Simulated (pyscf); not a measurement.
`[F][Ga]` [singlet] + `[NH3]` → `[NH]=[Ga][F]` + `[H][H]`, a concerted two-bond exchange (singlet surface; H–N, H–N broken, Ga–N, H–H formed). Structures and frequencies: ωB97X-D3(BJ)/def2-SVP in PySCF. Energies in kcal/mol from the separated reactants.

Small-basis levels: PySCF, no dispersion term, spherical d functions. AM1 to PM7: differences of heats of formation from MOPAC, which are fitted to 298 K values and so differ in kind from electronic energies by zero-point and thermal terms. Cost: rough CPU time at the saddle relative to B3LYP/6-31G*+LANL2DZ, from one job on a shared machine, so factors of two or so don't rank the levels by cost.

| level | barrier | reaction energy | cost |
|---|---|---|---|
| HF/STO-3G | 96.7 | +3.9 | 0.2 |
| MP2/6-31G*+LANL2DZ | ? | +55.5 | 0.2 |
| SVWN5/6-31G*+LANL2DZ | 66.2 | +57.6 | 1 |
| BP86/6-31G*+LANL2DZ | 71.8 | +53.7 | 2 |
| PBE/6-31G*+LANL2DZ | 71.5 | +54.7 | 2 |
| B3LYP/LANL2DZ | 77.6 | +59.5 | 0.9 |
| PBE/def2-SVP | 74.1 | +60.3 | 3 |
| PM6 | 70.5 | +42.4 | – |
| ωB97M-D3(BJ)/def2-TZVP | ? | +68.6 | – |

Problem. Complete the blanks.

Solution. 
- MP2/6-31G*+LANL2DZ, barrier: 95.8
- ωB97M-D3(BJ)/def2-TZVP, barrier: 97.3

The barrier runs from 66.2 (SVWN5/6-31G*+LANL2DZ) to 97.3 kcal/mol (ωB97M-D3(BJ)/def2-TZVP). HF/STO-3G comes near the last row's barrier by luck, since its reaction energy is +3.9 against +68.6 kcal/mol. ωB97M-D3(BJ)/def2-TZVP has limits of its own. On the reactant side the descent ends in a bound adduct, 11.8 kcal/mol under the separated species and 108.1 kcal/mol under the saddle at ωB97X-D3(BJ)/def2-TZVP. The same reactants have a lower exit, to H₂N–GaH–F (barrier +57.8 kcal/mol at ωB97M-D3(BJ)/def2-TZVP, against +97.3 kcal/mol here). This is the saddle that the search found; another between the same sides may lie lower. A restricted solution here is unstable towards spin polarisation, so biradical character is likely and single-reference numbers are less safe. In the def2 sets elements up to Kr have no core potential.
